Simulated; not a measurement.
**Nudged elastic band run: FH$_{5}$SSi**

Input:

```yaml
crystal:
  periodic: [false, false, false]
  atoms:
    - { symbol: Si, position_ang: [0.418355, 0.065293, -0.165724] }
    - { symbol: F, position_ang: [0.171482, -0.164837, 1.417257] }
    - { symbol: H, position_ang: [1.881273, -0.014316, -0.418649] }
    - { symbol: H, position_ang: [-0.090456, 1.4048, -0.551427] }
    - { symbol: H, position_ang: [-0.281515, -1.002674, -0.9245] }
    - { symbol: S, position_ang: [-3.248674, 0.091419, 1.077889] }
    - { symbol: H, position_ang: [-3.338395, -1.238796, 0.89438] }
    - { symbol: H, position_ang: [-2.09987, -0.013691, 1.771274] }
basis:
  gaussian: { orbitals: "6-31G*" }
hamiltonian:
  xc: pbe0
  dispersion: d4
neb:
  order_check: false
  images: 9
  f_tol: 0.05
  max_iterations: 60
  spring: 0.1
  final_atoms:
    - { symbol: Si, position_ang: [-0.40953156, -0.08265288, -0.52996405] }
    - { symbol: F, position_ang: [-0.2876769, 0.65714167, 2.63503143] }
    - { symbol: H, position_ang: [0.57888455, -0.92868093, 0.18065383] }
    - { symbol: H, position_ang: [-0.04940736, 1.35190243, -0.47377211] }
    - { symbol: H, position_ang: [-0.53236773, -0.53809893, -1.94073305] }
    - { symbol: S, position_ang: [-2.34595888, -0.18944696, 0.440089] }
    - { symbol: H, position_ang: [-2.41887683, -1.5328272, 0.49761551] }
    - { symbol: H, position_ang: [-1.12286529, 0.38986081, 2.29157943] }
  initial_path:
    images:
      - { positions_ang: [[0.418355, 0.065293, -0.165724], [0.171482, -0.164837, 1.417257], [1.881273, -0.014316, -0.418649], [-0.090456, 1.4048, -0.551427], [-0.281515, -1.002674, -0.9245], [-3.248674, 0.091419, 1.077889], [-3.338395, -1.238796, 0.89438], [-2.09987, -0.013691, 1.771274]] }
      - { positions_ang: [[0.33402749, 0.05409721, -0.13342], [0.13899831, -0.13341018, 1.52094202], [1.77909047, -0.00675687, -0.43472932], [-0.2128741, 1.36383136, -0.53624914], [-0.36232081, -1.03867719, -0.83890936], [-3.06548706, 0.07027962, 1.01954321], [-3.28813944, -1.16813846, 0.71375842], [-1.91109485, -0.01402748, 1.78956418]] }
      - { positions_ang: [[0.24969998, 0.04290142, -0.101116], [0.10651461, -0.10198336, 1.62462704], [1.67690794, 0.00080225, -0.45080964], [-0.3352922, 1.32286271, -0.52107129], [-0.44312662, -1.07468037, -0.75331873], [-2.88230013, 0.04914023, 0.96119742], [-3.23788387, -1.09748093, 0.53313684], [-1.72231971, -0.01436396, 1.80785436]] }
      - { positions_ang: [[0.16537247, 0.03170563, -0.06881199], [0.07403092, -0.07055654, 1.72831205], [1.57472541, 0.00836138, -0.46688996], [-0.4577103, 1.28189407, -0.50589343], [-0.52393243, -1.11068356, -0.66772809], [-2.69911319, 0.02800085, 0.90285163], [-3.18762831, -1.02682339, 0.35251526], [-1.53354456, -0.01470043, 1.82614454]] }
      - { positions_ang: [[0.08104496, 0.02050983, -0.03650799], [0.04154722, -0.03912972, 1.83199707], [1.47254289, 0.0159205, -0.48297028], [-0.5801284, 1.24092543, -0.49071558], [-0.60473824, -1.14668675, -0.58213746], [-2.51592626, 0.00686146, 0.84450584], [-3.13737275, -0.95616585, 0.17189368], [-1.34476941, -0.01503691, 1.84443472]] }
      - { positions_ang: [[-0.00328255, 0.00931404, -0.00420399], [0.00906353, -0.0077029, 1.93568209], [1.37036036, 0.02347963, -0.4990506], [-0.7025465, 1.19995678, -0.47553772], [-0.68554405, -1.18268993, -0.49654682], [-2.33273932, -0.01427792, 0.78616005], [-3.08711718, -0.88550832, -0.0087279], [-1.15599427, -0.01537339, 1.8627249]] }
      - { positions_ang: [[-0.08453235, -0.00907934, -0.109356], [-0.05028456, 0.12526602, 2.07555196], [1.2120652, -0.16695248, -0.36310971], [-0.57191868, 1.23034591, -0.4751846], [-0.65490879, -1.05377173, -0.78538407], [-2.33538324, -0.04931173, 0.71694584], [-2.95346911, -1.01497209, 0.09254078], [-1.14936847, 0.06567345, 1.94849581]] }
      - { positions_ang: [[-0.16578216, -0.02747273, -0.21450801], [-0.10963264, 0.25823493, 2.21542183], [1.05377003, -0.3573846, -0.22716883], [-0.44129085, 1.26073504, -0.47483148], [-0.62427352, -0.92485353, -1.07422132], [-2.33802715, -0.08434554, 0.64773163], [-2.81982104, -1.14443587, 0.19380946], [-1.14274268, 0.14672029, 2.03426671]] }
      - { positions_ang: [[-0.24703196, -0.04586611, -0.31966003], [-0.16898073, 0.39120384, 2.3552917], [0.89547487, -0.54781671, -0.09122794], [-0.31066302, 1.29112417, -0.47447835], [-0.59363826, -0.79593533, -1.36305856], [-2.34067106, -0.11937934, 0.57851742], [-2.68617297, -1.27389965, 0.29507815], [-1.13611688, 0.22776713, 2.12003762]] }
      - { positions_ang: [[-0.32828176, -0.0642595, -0.42481204], [-0.22832881, 0.52417275, 2.49516156], [0.73717971, -0.73824882, 0.04471295], [-0.18003519, 1.3215133, -0.47412523], [-0.563003, -0.66701713, -1.65189581], [-2.34331497, -0.15441315, 0.50930321], [-2.5525249, -1.40336342, 0.39634683], [-1.12949108, 0.30881397, 2.20580853]] }
      - { positions_ang: [[-0.40953156, -0.08265288, -0.52996405], [-0.2876769, 0.65714167, 2.63503143], [0.57888455, -0.92868093, 0.18065383], [-0.04940736, 1.35190243, -0.47377211], [-0.53236773, -0.53809893, -1.94073305], [-2.34595888, -0.18944696, 0.440089], [-2.41887683, -1.5328272, 0.49761551], [-1.12286529, 0.38986081, 2.29157943]] }
```

Run as:

```bash
$ dft run input.yaml --threads 1 --pin off --max-ram 2048MiB --backend cpu --events-out ev --progress --plain --runs-dir out
```

Output, in part (warnings, iteration lines, the closing report on the highest movable image, with atoms numbered from 0):

```
NEB end point (image 0): max|allowed force component| = 2.163e-2 eV/Å (the criterion of neb.relax_end_points is 1.000e-2)
NEB end point (image 10): max|allowed force component| = 1.707e-2 eV/Å (the criterion of neb.relax_end_points is 1.000e-2)
NEB iter   1: max|band force component| = 7.005e0 eV/Å  barrier→ = 3.6176 eV  barrier← = 2.9310 eV  Δτ_max = 0.2000 Å  (260 SCF iters)
NEB iter   2: max|band force component| = 2.743e0 eV/Å  barrier→ = 2.4413 eV  barrier← = 1.7548 eV  Δτ_max = 0.2000 Å  (243 SCF iters)
NEB iter   3: max|band force component| = 2.219e0 eV/Å  barrier→ = 1.8785 eV  barrier← = 1.1919 eV  Δτ_max = 0.2000 Å  (240 SCF iters)
NEB iter   4: max|band force component| = 2.314e0 eV/Å  barrier→ = 1.7553 eV  barrier← = 1.0687 eV  Δτ_max = 0.1979 Å  (241 SCF iters)
NEB iter   5: max|band force component| = 1.485e0 eV/Å  barrier→ = 1.7071 eV  barrier← = 1.0205 eV  Δτ_max = 0.2000 Å  (233 SCF iters)
NEB iter   6: max|band force component| = 7.799e-1 eV/Å  barrier→ = 1.6865 eV  barrier← = 0.9999 eV  Δτ_max = 0.2000 Å  (234 SCF iters)
NEB iter   7: max|band force component| = 6.672e-1 eV/Å  barrier→ = 1.7238 eV  barrier← = 1.0372 eV  Δτ_max = 0.2000 Å  (237 SCF iters)
NEB iter   8: max|band force component| = 5.490e-1 eV/Å  barrier→ = 1.7527 eV  barrier← = 1.0661 eV  Δτ_max = 0.2000 Å  (236 SCF iters)
NEB iter   9: max|band force component| = 5.517e-1 eV/Å  barrier→ = 1.7293 eV  barrier← = 1.0427 eV  Δτ_max = 0.1007 Å  (235 SCF iters)
NEB iter  10: max|band force component| = 8.029e-1 eV/Å  barrier→ = 1.6679 eV  barrier← = 0.9814 eV  CI = image 6  Δτ_max = 0.1002 Å  (237 SCF iters)
NEB iter  11: max|band force component| = 7.659e-1 eV/Å  barrier→ = 1.7308 eV  barrier← = 1.0442 eV  CI = image 6  Δτ_max = 0.2000 Å  (241 SCF iters)
NEB iter  12: max|band force component| = 8.434e-1 eV/Å  barrier→ = 1.8170 eV  barrier← = 1.1304 eV  CI = image 6  Δτ_max = 0.1015 Å  (237 SCF iters)
NEB iter  13: max|band force component| = 6.576e-1 eV/Å  barrier→ = 1.7789 eV  barrier← = 1.0923 eV  CI = image 6  Δτ_max = 0.0476 Å  (237 SCF iters)
NEB iter  14: max|band force component| = 3.311e-1 eV/Å  barrier→ = 1.7678 eV  barrier← = 1.0813 eV  CI = image 6  Δτ_max = 0.0302 Å  (238 SCF iters)
NEB iter  15: max|band force component| = 1.938e-1 eV/Å  barrier→ = 1.7600 eV  barrier← = 1.0734 eV  CI = image 6  Δτ_max = 0.0806 Å  (231 SCF iters)
NEB iter  16: max|band force component| = 1.284e-1 eV/Å  barrier→ = 1.7551 eV  barrier← = 1.0685 eV  CI = image 6  Δτ_max = 0.0459 Å  (229 SCF iters)
NEB iter  17: max|band force component| = 5.873e-2 eV/Å  barrier→ = 1.7506 eV  barrier← = 1.0640 eV  CI = image 6  Δτ_max = 0.0281 Å  (237 SCF iters)
NEB iter  18: max|band force component| = 4.875e-2 eV/Å  barrier→ = 1.7487 eV  barrier← = 1.0621 eV  CI = image 6  Δτ_max = 0.0255 Å  (226 SCF iters)
NEB iter  19: max|band force component| = 1.028e-1 eV/Å  barrier→ = 1.7469 eV  barrier← = 1.0603 eV  CI = image 6  Δτ_max = 0.0128 Å  (29 SCF iters)
NEB iter  20: max|band force component| = 1.022e-1 eV/Å  barrier→ = 1.7459 eV  barrier← = 1.0593 eV  CI = image 6  Δτ_max = 0.0256 Å  (193 SCF iters)
NEB iter  21: max|band force component| = 8.808e-2 eV/Å  barrier→ = 1.7447 eV  barrier← = 1.0582 eV  CI = image 6  Δτ_max = 0.0314 Å  (225 SCF iters)
NEB iter  22: max|band force component| = 4.066e-2 eV/Å  barrier→ = 1.7438 eV  barrier← = 1.0572 eV  CI = image 6  Δτ_max = 0.0179 Å  (222 SCF iters)
NEB iter  23: max|band force component| = 9.284e-2 eV/Å  barrier→ = 1.7431 eV  barrier← = 1.0565 eV  CI = image 6  Δτ_max = 0.0346 Å  (23 SCF iters)
NEB iter  24: max|band force component| = 2.737e-2 eV/Å  barrier→ = 1.7426 eV  barrier← = 1.0560 eV  CI = image 6  Δτ_max = 0.0213 Å  (232 SCF iters)
NEB iter  25: max|band force component| = 7.792e-2 eV/Å  barrier→ = 1.7421 eV  barrier← = 1.0556 eV  CI = image 6  Δτ_max = 0.0362 Å  (23 SCF iters)
NEB iter  26: max|band force component| = 4.624e-2 eV/Å  barrier→ = 1.7422 eV  barrier← = 1.0556 eV  CI = image 6  Δτ_max = 0.0000 Å  (455 SCF iters)
Total energy: -21499.68034789 eV, -790.0986797782 hartree
Atom 0 at    -0.223967     0.021849    -0.146757 Å, force    -0.009221     0.045726     0.000306 eV/Å
Atom 1 at    -0.175703     0.122955     1.794810 Å, force     0.005115    -0.011071     0.001015 eV/Å
Atom 2 at     1.200014    -0.383195     0.050151 Å, force    -0.006320    -0.001648    -0.002014 eV/Å
Atom 3 at    -0.280007     1.441515    -0.561657 Å, force     0.018755    -0.000539    -0.011541 eV/Å
Atom 4 at    -0.636737    -0.903864    -1.244425 Å, force     0.003501    -0.006952     0.005921 eV/Å
Atom 5 at    -2.512423     0.019917     0.676481 Å, force     0.007916    -0.021748    -0.014817 eV/Å
Atom 6 at    -2.672674    -1.316096     0.721175 Å, force    -0.020570    -0.000189     0.014078 eV/Å
Atom 7 at    -1.286302     0.124117     1.810721 Å, force     0.000823    -0.003579     0.007052 eV/Å
Dipole moment:    -0.005301    -0.212824     0.054019 e Å
```

The forces met the threshold. The band force fell under the threshold earlier too, but the program's further tests of the path sent the band on. Another band between the same ends (9 images) ends at a top of the same energy, where a vibrational analysis finds 1 clearly imaginary mode. The orbitals stay closed-shell, which can raise the energy where a bond breaks towards radicals; this wasn't checked here.

Final band (atoms are numbered from 1 in the order of the input):

| image | path coordinate (Å) | energy (kJ/mol) | Si1–F2 (Å) | S6–H8 (Å) | Si1–S6 (Å) |
| --- | --- | --- | --- | --- | --- |
| 0 | 0.00 | 0.0 | 1.62 | 1.35 | 3.87 |
| 1 | 0.37 | 0.3 | 1.62 | 1.34 | 3.78 |
| 2 | 0.74 | 2.9 | 1.62 | 1.35 | 3.55 |
| 3 | 1.12 | 16.3 | 1.63 | 1.35 | 3.24 |
| 4 | 1.51 | 52.7 | 1.65 | 1.36 | 2.92 |
| 5 | 1.90 | 116.9 | 1.74 | 1.42 | 2.62 |
| 6 | 2.31 | 168.1 | 1.94 | 1.67 | 2.43 |
| 7 | 2.81 | 133.1 | 2.33 | 1.92 | 2.27 |
| 8 | 3.31 | 89.8 | 2.75 | 2.07 | 2.20 |
| 9 | 3.81 | 68.8 | 3.15 | 2.23 | 2.17 |
| 10 | 4.34 | 66.2 | 3.25 | 2.29 | 2.17 |

Time of the run: 8.2 min on 1 thread of Arm Neoverse V1, with other jobs on the host, peak memory 0.12 GiB.
